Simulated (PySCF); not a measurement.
**CHO+ (SMILES C#[O+]) at CCSD(T)/cc-pVTZ**

What is the vertical singlet–triplet gap of CHO+ at CCSD(T)/cc-pVTZ? The job is set up through a Python script.

Program for the calculation: PySCF 2.14.0.

4 further runs of the same task are left out: 1 that didn't finish, 3 set aside as unsound or not needed.

### Step 1. The structure to begin with

CHO+: 3 atoms, total charge +1, spin state singlet. SMILES: `C#[O+]`. The coordinates come from a GFN2-xTB relaxation.

Bond lengths: C1–O2 1.091 Å, C1–H3 1.098 Å. Angles: O2–C1–H3 179.9°.

### Step 2. The energy at CCSD(T)/cc-pVTZ

File start.xyz:

```xyz
3

C      0.000660     0.002380     0.000800
O      0.164200     1.060720     0.207090
H     -0.164860    -1.063100    -0.207890
```

File input.py:

```python
from pyscf import gto, scf, cc

mol = gto.M(
    atom='start.xyz',
    charge=1,
    verbose=3,
    basis='cc-pvtz',
    max_memory=1860,
)

mf = scf.RHF(mol)
mf.conv_tol = 1e-10
mf.kernel()
if not mf.converged:
    mf = mf.newton().run(mf.mo_coeff, mf.mo_occ)

mycc = cc.CCSD(mf, frozen=2)
mycc.kernel()
e_t = mycc.ccsd_t()
energy = mycc.e_tot + e_t
print('Final energy', energy)
```

On the command line:

```
$ OMP_NUM_THREADS=1 python input.py
```

Log:

```text
converged SCF energy = -113.012255945144
E(CCSD) = -113.3744641235683  E_corr = -0.3622081784243308
CCSD(T) correction = -0.0165028255832542
Final energy -113.39096694915158
```

It took 6.6 s on 1 thread of Arm Neoverse V1, shared host; peak memory 0.26 GiB.

### Step 3. The triplet at the same level

File job.py:

```python
from pyscf import gto, cc

mol = gto.M(
    atom='''
C    0.000660   0.002380   0.000800
O    0.164200   1.060720   0.207090
H   -0.164860  -1.063100  -0.207890
''',
    verbose=4,
    basis='cc-pvtz',
    charge=1,
    max_memory=1860,
    spin=2,
)

mf = mol.UHF()
mf.conv_tol = 1e-10
mf.kernel()
if not mf.converged:
    mf = mf.newton().run(mf.mo_coeff, mf.mo_occ)

mycc = cc.CCSD(mf, frozen=2)
mycc.kernel()
e_t = mycc.ccsd_t()
energy = mycc.e_tot + e_t
print('Final energy', energy)
```

On the command line:

```
$ OMP_NUM_THREADS=1 python job.py
```

Log:

```text
PySCF version 2.14.0

[INPUT] num. atoms = 3
[INPUT] num. electrons = 14
[INPUT] charge = 1
[INPUT] spin (= nelec alpha-beta = 2S) = 2
[INPUT] symmetry False subgroup None
[INPUT] Mole.unit = angstrom
[INPUT] Symbol           X                Y                Z      unit          X                Y                Z       unit  Magmom
[INPUT]  1 C      0.000660000000   0.002380000000   0.000800000000 AA    0.001247219242   0.004497548176   0.001511780900 Bohr   0.0
[INPUT]  2 O      0.164200000000   1.060720000000   0.207090000000 AA    0.310293029654   2.004470294849   0.391343383136 Bohr   0.0
[INPUT]  3 H     -0.164860000000  -1.063100000000  -0.207890000000 AA   -0.311540248896  -2.008967843025  -0.392855164036 Bohr   0.0

nuclear repulsion = 28.1156751323038
number of shells = 24
number of NR pGTOs = 100
number of NR cGTOs = 74
basis = cc-pvtz
ecp = {}

******** <class 'pyscf.scf.uhf.UHF'> ********
method = UHF
initial guess = minao
damping factor = 0
level_shift factor = 0
DIIS = <class 'pyscf.scf.diis.CDIIS'>
diis_start_cycle = 1
diis_space = 8
diis_damp = 0
SCF conv_tol = 1e-10
SCF conv_tol_grad = None
SCF max_cycles = 50
direct_scf = True
direct_scf_tol = 1e-13
number electrons alpha = 8  beta = 6
Set gradient conv threshold to 1e-05
init E= -113.630891262918

[... the frontier-level lines of each cycle are left out ...]



[... 59 lines left out ...]
Extra cycle  E= -112.760386745298  delta_E= -1.25e-12  |g|= 6.47e-07  |ddm|= 1.02e-06
converged SCF energy = -112.760386745298  <S^2> = 2.0196249  2S+1 = 3.0130548

******** <class 'pyscf.cc.uccsd.UCCSD'> ********
CC2 = 0
CCSD nocc = (np.int64(6), np.int64(4)), nmo = (72, 72)
frozen orbitals 2
max_cycle = 50
direct = 0
conv_tol = 1e-07
conv_tol_normt = 1e-06
diis_space = 6
diis_start_cycle = 0
diis_start_energy_diff = 1e+09
Init t2, MP2 energy = -0.272081557106536
Init E_corr(UCCSD) = -0.272081557106884
cycle = 1  E_corr(UCCSD) = -0.287956612997639  dE = -0.0158750559  norm(t1,t2) = 0.0565887
cycle = 2  E_corr(UCCSD) = -0.294678451033111  dE = -0.00672183804  norm(t1,t2) = 0.0238425
cycle = 3  E_corr(UCCSD) = -0.297524301308342  dE = -0.00284585028  norm(t1,t2) = 0.0163528
cycle = 4  E_corr(UCCSD) = -0.298879479586346  dE = -0.00135517828  norm(t1,t2) = 0.0103852
cycle = 5  E_corr(UCCSD) = -0.299140912250597  dE = -0.000261432664  norm(t1,t2) = 0.00798273
cycle = 6  E_corr(UCCSD) = -0.299685482700353  dE = -0.00054457045  norm(t1,t2) = 0.00442152
cycle = 7  E_corr(UCCSD) = -0.299874227883725  dE = -0.000188745183  norm(t1,t2) = 0.00167943
cycle = 8  E_corr(UCCSD) = -0.299874692664675  dE = -4.6478095e-07  norm(t1,t2) = 0.000740301
cycle = 9  E_corr(UCCSD) = -0.299861031239316  dE = 1.36614254e-05  norm(t1,t2) = 0.000385525
cycle = 10  E_corr(UCCSD) = -0.29985722745454  dE = 3.80378478e-06  norm(t1,t2) = 0.000144522
cycle = 11  E_corr(UCCSD) = -0.299857426857864  dE = -1.99403323e-07  norm(t1,t2) = 6.30695e-05
cycle = 12  E_corr(UCCSD) = -0.299856910413313  dE = 5.1644455e-07  norm(t1,t2) = 3.2915e-05
cycle = 13  E_corr(UCCSD) = -0.299857291743134  dE = -3.81329821e-07  norm(t1,t2) = 1.68932e-05
cycle = 14  E_corr(UCCSD) = -0.299856979709142  dE = 3.12033992e-07  norm(t1,t2) = 1.03765e-05
cycle = 15  E_corr(UCCSD) = -0.299856608789576  dE = 3.70919566e-07  norm(t1,t2) = 7.77721e-06
cycle = 16  E_corr(UCCSD) = -0.299856116890932  dE = 4.91898644e-07  norm(t1,t2) = 5.70351e-06
cycle = 17  E_corr(UCCSD) = -0.299855636266746  dE = 4.80624185e-07  norm(t1,t2) = 3.63254e-06
cycle = 18  E_corr(UCCSD) = -0.299855596745544  dE = 3.95212023e-08  norm(t1,t2) = 1.43757e-06
cycle = 19  E_corr(UCCSD) = -0.299855581754358  dE = 1.49911866e-08  norm(t1,t2) = 5.91492e-07
UCCSD converged
E(UCCSD) = -113.0602423270523  E_corr = -0.2998555817543575
UCCSD(T) correction = -0.0111318017050437
Final energy -113.07137412875731
```

Wall time 31 s (1 thread of Arm Neoverse V1, shared host); peak memory 1.3 GiB.

### Step 4. Summary of results

Level: CCSD(T)/cc-pVTZ, 2 core orbitals frozen.

| quantity | value |
| --- | --- |
| singlet: total energy | -113.39097 Eh |
| singlet: HOMO energy (Hartree–Fock orbitals) | -26.91 eV |
| singlet: LUMO energy (Hartree–Fock orbitals) | -5.19 eV |
| singlet: HOMO–LUMO gap (Hartree–Fock orbitals) | 21.72 eV |
| singlet: correlation energy (2 core orbitals frozen) | -378.7 mEh |
| singlet: (T) correction | -16.50 mEh |
| singlet: T1 diagnostic | 0.018 |
| triplet: total energy | -113.07137 Eh |
| triplet: HOMO energy (Hartree–Fock orbitals) (highest over α and β) | -19.11 eV |
| triplet: LUMO energy (Hartree–Fock orbitals) (lowest over α and β) | -11.08 eV |
| triplet: correlation energy (2 core orbitals frozen) | -311.0 mEh |
| triplet: (T) correction | -11.13 mEh |
| triplet: ⟨S²⟩ of the reference determinant | 2.020 |
| triplet: T1 diagnostic | 0.015 |
| vertical energy of the triplet above the singlet | 8.697 eV |

At this shape the triplet lies 8.70 eV (839 kJ/mol) above the singlet. Mulliken charges (singlet) of the mean-field density run from +0.16 on O2 to +0.52 on C1. The triples (singlet) make up 4.4 % of the correlation energy. The triples (triplet) make up 3.6 % of the correlation energy.
